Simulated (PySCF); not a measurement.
Species: C6H9 (doublet state).
Structure used (GFN2-xTB), in Å, numbered top down from 1:
```xyz
15
C6H9 angstrom
C      0.3218    1.6832   -0.8335
C      0.2957    0.5902    0.0039
C      1.3991   -0.1340    0.2856
C      2.4407   -0.8346    0.5749
C     -1.0170    0.1336    0.6065
C     -1.7322   -0.8264   -0.3424
H      1.2346    2.0089   -1.2972
H     -0.5726    2.2421   -1.0373
H      3.0851   -0.6052    1.4154
H      2.7453   -1.6944   -0.0101
H     -0.8329   -0.3661    1.5595
H     -1.6480    1.0049    0.7909
H     -1.9241   -0.3418   -1.2973
H     -2.6813   -1.1459    0.0825
H     -1.1188   -1.7066   -0.5234
```

The hyperfine couplings belong to this conformer and change with its torsions.

The species is `[CH2]C(=C=C)CC` [radical].

Theory: UKS B3LYP, pcH-1 on C H, non-relativistic, mean-field spin-orbit, GIAO (PySCF). One conformer (not necessarily the lowest) at the GFN2-xTB geometry, without solvent, vibrations or thermal averaging. The geometry wasn't refined by DFT: couplings that depend on bond lengths, twists or pyramidal angles can differ widely from those at the functional's own minimum. Stability of the SCF solution: not tested. ⟨S²⟩ is 0.776 where a pure state has 0.75.

Principal values of hyperfine tensors in MHz (contact and dipolar terms together), for some of the nuclei:

```tsv
atom	isotope	A1	A2	A3
H10	1H	110.20	111.03	118.83
H9	1H	110.09	110.94	118.72
C1	13C	5.35	7.14	166.09
C3	13C	-2.27	10.50	146.12
C2	13C	-77.53	-39.13	-33.72
H8	1H	-69.81	-43.30	-16.56
H7	1H	-64.94	-43.61	-17.43
C6	13C	-12.89	-11.04	-10.53
```

(1) Split each tensor into its isotropic and traceless parts, and turn a_iso into mT with g = 2.0024.

(2) What spin density at the nucleus of C3 lies behind its contact coupling (g_N = 1.40482)?

(3) C4 (13C, g_N = 1.40482) isn't in the table. Its spin density at the nucleus is -0.03608 bohr⁻³. What is its contact coupling?

(4) Name the largest traceless tensor T of the table and describe it.

(5) What first-order splitting does H10 cause when the field lies along A1, A2 or A3 of its tensor (g taken as isotropic, no quadrupole term)?

## Answers

(1) a_iso is a third of the trace, T = A − a_iso, and a(mT) = a(MHz)/(g × 13.996).

```tsv
atom	a_iso (MHz)	a_iso (mT)	T1	T2	T3
H10	113.36	4.045	-3.16	-2.32	5.48
H9	113.25	4.041	-3.16	-2.31	5.47
C1	59.52	2.124	-54.17	-52.39	106.56
C3	51.45	1.836	-53.72	-40.95	94.67
C2	-50.12	-1.789	-27.41	11.00	16.41
H8	-43.22	-1.542	-26.58	-0.08	26.66
H7	-42.00	-1.499	-22.95	-1.62	24.56
C6	-11.49	-0.410	-1.41	0.45	0.96
```

(2) a_FC = (2μ0/3) gₑ μB g_N μN ρ(0)/(2S·h) = 800.24 MHz × g_N × ρ(0)/(2S), with ρ in bohr⁻³. With a_FC = 51.45 MHz and 2S = 1, ρ(0) = 0.04577 bohr⁻³.

(3) By the same relation, a_FC = -40.6 MHz. Its full tensor has the principal values -50.11, -38.36, -33.20 MHz.

(4) C1: -54.2, -52.4, 106.6 MHz, axial, in the ratio −1:−1:+2, the form that spin in one p orbital centred on that nucleus gives.

(5) 2 lines (I = 1/2), spaced by |A_i|/(g × 13.996): 3.93, 3.96, 4.24 mT along the axes of A1, A2 and A3.

Hardware: an Arm Neoverse V1 with one thread, shared host with 32 logical CPUs at a one-minute load of 24. Cost: 40 s of wall time (grids of density and orbitals included), 0.94 GiB resident at most.
